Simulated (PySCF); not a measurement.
**AlH3F− (SMILES [H][Al-]([H])([H])[F]): CCSDT(Q)/STO-6G**

What is the energy change on altering one bond length of AlH3F− at CCSDT(Q)/STO-6G? Input form: a Python script.

The results are computed with PySCF 2.14.0.

15 further runs of the same task are left out: 3 that didn't finish, 12 set aside as unsound or not needed.

## 1. The structure to begin with

AlH3F−: 5 atoms, total charge -1, spin state singlet. As SMILES, `[H][Al-]([H])([H])[F]`. Geometry: a GFN2-xTB relaxation, a rough one for these elements and not checked as a minimum.

Bond lengths: Al1–F2 1.696 Å, Al1–H3 1.614 Å, Al1–H4 1.615 Å, Al1–H5 1.614 Å. Angles: F2–Al1–H3 108.1°, F2–Al1–H4 108.2°, F2–Al1–H5 108.2°, H3–Al1–H4 110.7°, H3–Al1–H5 110.8°, H4–Al1–H5 110.8°.

## 2. The energy at CCSDT(Q)/STO-6G

Input file input.py:

```python
# [AlFH3]-
from pyscf import gto, cc

molecule = gto.Mole()
molecule.atom = '''
Al    -0.001077     0.000397    -0.070940
F      0.021618    -0.036566     3.133053
H      2.891054     0.021713    -1.039954
H     -1.463706     2.518287    -0.982336
H     -1.447889    -2.503830    -1.039803
'''
molecule.unit = 'bohr'
molecule.max_memory = 1860
molecule.charge = -1
molecule.basis = 'sto-6g'
molecule.verbose = 3
molecule.build()

mf = molecule.RHF()
mf.conv_tol = 1e-10
mf.kernel()
if not mf.converged:
    mf = mf.newton().run(mf.mo_coeff, mf.mo_occ)

mycc = cc.CCSDT(mf, frozen=6)
mycc.kernel()
e_bracket, e_q = mycc.ccsdt_q()
etot = mycc.e_tot + e_q
print('E = %.10f Eh' % etot)
```

The run is started by

```console
$ OMP_NUM_THREADS=1 python input.py
```

Output:

```text
converged SCF energy = -341.571363320866
_make_eris_incore_RCCSDT

WARN: A large `blksize` is being used, which may cause large memory consumption
      for storing contraction intermediates. If memory is sufficient, consider using
      `pyscf.cc.rccsdt_highm.RCCSDT` instead.

RCCSDT converged
E(RCCSDT) = -341.6340479510161   E_corr = -0.06268463015014443
E_corr(same-spin) = -0.00320052466002745
E_corr(oppo-spin) = -0.059484105490117
_make_eris_incore_RCCSDT
E = -341.6340476512 Eh
```

Wall time 1.8 s (1 thread of Arm Neoverse V1, shared host); peak memory 0.12 GiB.

## 3. The distorted shape at the same level

Input file input.xyz:

```xyz
5

Al    -0.006575     0.009991    -0.885327
F      0.011440    -0.019350     1.657940
H      1.523875     0.021271    -1.398107
H     -0.780565     1.342401    -1.367617
H     -0.772195    -1.315189    -1.398027
```

Input file job.py:

```python
from pyscf import gto, cc

molecule = gto.M(
    atom='input.xyz',
    verbose=3,
    max_memory=1860,
    basis='sto-6g',
    spin=0,
    charge=-1,
)

mf = molecule.RHF()
mf.conv_tol = 1e-10
mf.kernel()
if not mf.converged:
    mf = mf.newton().run(mf.mo_coeff, mf.mo_occ)

mycc = cc.CCSDT(mf, frozen=6)
mycc.kernel()
e_bracket, e_q = mycc.ccsdt_q()
etot = mycc.e_tot + e_q
print('E = %.10f Eh' % etot)
```

The run is started by

```console
$ OMP_NUM_THREADS=1 python job.py
```

Output:

```text
converged SCF energy = -341.388030906141
_make_eris_incore_RCCSDT

WARN: A large `blksize` is being used, which may cause large memory consumption
      for storing contraction intermediates. If memory is sufficient, consider using
      `pyscf.cc.rccsdt_highm.RCCSDT` instead.

RCCSDT converged
E(RCCSDT) = -341.4790174780392   E_corr = -0.09098657189847643
E_corr(same-spin) = -0.00119897408828042
E_corr(oppo-spin) = -0.089787597810196
_make_eris_incore_RCCSDT
E = -341.4787441136 Eh
```

Wall time 2 s (1 thread of Arm Neoverse V1, shared host); peak memory 0.12 GiB.

## 4. Results

Level: CCSDT(Q)/STO-6G, 6 core orbitals frozen.

| quantity | value |
| --- | --- |
| first shape: total energy | -341.63405 Eh |
| first shape: HOMO energy (Hartree–Fock orbitals) | -1.14 eV |
| first shape: LUMO energy (Hartree–Fock orbitals) | 22.03 eV |
| first shape: HOMO–LUMO gap (to an unbound level, set by the basis) | 23.17 eV |
| first shape: correlation energy (6 core orbitals frozen) | -62.7 mEh |
| first shape: T1 diagnostic | 0.008 |
| distorted shape: total energy | -341.47874 Eh |
| distorted shape: HOMO energy (Hartree–Fock orbitals) | 2.18 eV |
| distorted shape: LUMO energy (Hartree–Fock orbitals) | 14.99 eV |
| distorted shape: HOMO–LUMO gap (to an unbound level, set by the basis) | 12.81 eV |
| distorted shape: correlation energy (6 core orbitals frozen) | -90.7 mEh |
| distorted shape: T1 diagnostic | 0.040 |
| energy change with the Al1–F2 bond stretched from 1.696 to 2.544 Å | 4.226 eV |

What this shows: With the Al1–F2 bond stretched from 1.696 to 2.544 Å the energy rises by 4.23 eV (408 kJ/mol). The first shape isn't relaxed at this level, so the change isn't measured from a minimum. The minimal basis adds a large error of its own. The T1 diagnostic (distorted shape) of 0.040 is above the customary mark for such species, so a single reference may not serve. The HOMO (distorted shape) lies at positive energy, 2.18 eV: the electron is unbound at this level or held by a compact basis; values depend on the basis.
